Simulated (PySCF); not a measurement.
Ligand series Pt(CO)3L. Isolated molecules, 0 K electronic values unless said otherwise. One relaxed conformer stands for each flexible species; it need not be the lowest. Multiplicities are imposed; where one is given, others were not computed. Strings in code marks are SMILES.

All values below come from PBE-D3(BJ)/def2-TZVP // TPSS-D3(BJ)/def2-SVP (PySCF). 

| species | HOMO (eV) | HOMO–LUMO gap (eV) |
|---|---|---|
| L = CO ([Pt(CO)4]) | -6.70 | 4.43 |
| L = H2S ([Pt(CO)3(H2S)]) | -6.04 | 2.97 |
| free ligand NH3 | … | … |
| free ligand NCH | -8.94 | 7.93 |

### Question
Complete the blanks.

### Answer

- free ligand NH3, HOMO (eV): -6.14
- free ligand NH3, HOMO–LUMO gap (eV): 6.29
